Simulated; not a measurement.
Input file:

```yaml
crystal:
  periodic: [false, false, false]
  atoms:
    - {symbol: B, position_ang: [0.002337, -0.267146, 1.194692]}
    - {symbol: Ga, position_ang: [0.001504, 0.157667, -0.673401]}
    - {symbol: Cl, position_ang: [0.049468, 0.029731, -2.817207]}
    - {symbol: H, position_ang: [-0.053309, 0.079748, 2.295915]}
basis:
  gaussian: {orbitals: cc-pVDZ}
magnetization: {spin_polarized: true, initial_magnetization: 2}
correlation: {method: bccd_t, electrons: outside_noble_gas}
scf: {omitted_lower_state_checks: [cluster_reference]}
```

```sh
$ dft run in.yaml --threads 1 --pin off --events-out ev --progress --plain --max-ram 2393MiB
```

Log:

```
these checks for a lower state are left out or cut short: cluster_reference
694 factors; integrals over basis functions are off by at most 1.3e-3 eV
mean field evaluation 1: about -65522.2544 eV, gradient 1.1e1 eV
mean field evaluation 2: about -65522.2810 eV, gradient 1.1e1 eV
mean field evaluation 4: about -65523.5640 eV, gradient 1.7e0 eV
mean field evaluation 8: about -65523.6195 eV, gradient 1.9e-1 eV
mean field evaluation 16: about -65522.3517 eV, gradient 5.0e0 eV
mean field -65523.62083053 eV, -2407.9486520165 hartree, gradient 7.2e-6 eV, S^2 2.023144; 2 other end points of the search recorded, 0 dependent functions left out
20 core orbitals not correlated: weight in the atoms' cores, before any rotation towards them, 0.976 or more for the frozen orbitals, at most 0.022 for the correlated occupied ones
reference -65523.62083053 eV, -2407.9486520165 hartree; 8, 6 occupied and 36, 38 virtual orbitals, 694 factors
second order -6.55883247 eV of doubles, -0.00000000 eV of singles
cycle   1  -7.22347889 eV  change   -6.6e-1 eV  update   7.1e-2
cycle   2  -7.43243444 eV  change   -2.1e-1 eV  update   2.6e-2
cycle   3  -7.46421141 eV  change   -3.2e-2 eV  update   1.3e-2
cycle   4  -7.45787276 eV  change    6.3e-3 eV  update   5.4e-3
cycle   5  -7.45640674 eV  change    1.5e-3 eV  update   2.5e-3
cycle   6  -7.45653176 eV  change   -1.3e-4 eV  update   1.3e-3
cycle   7  -7.45667622 eV  change   -1.4e-4 eV  update   6.6e-4
cycle   8  -7.45680385 eV  change   -1.3e-4 eV  update   2.9e-4
cycle   9  -7.45674248 eV  change    6.1e-5 eV  update   1.2e-4
cycle  10  -7.45668973 eV  change    5.3e-5 eV  update   5.4e-5
cycle  11  -7.45669691 eV  change   -7.2e-6 eV  update   2.4e-5
cycle  12  -7.45669560 eV  change    1.3e-6 eV  update   1.2e-5
perturbative correction -0.22742763 eV, -0.0083578114 hartree
Total energy: -65531.30495376 eV, -2408.2310383370 hartree
Checks for a lower state left out: cluster_reference
```

Ran on 1 thread of Arm Neoverse V1, shared host: 3.5 s wall, 0.2 GiB peak host memory.
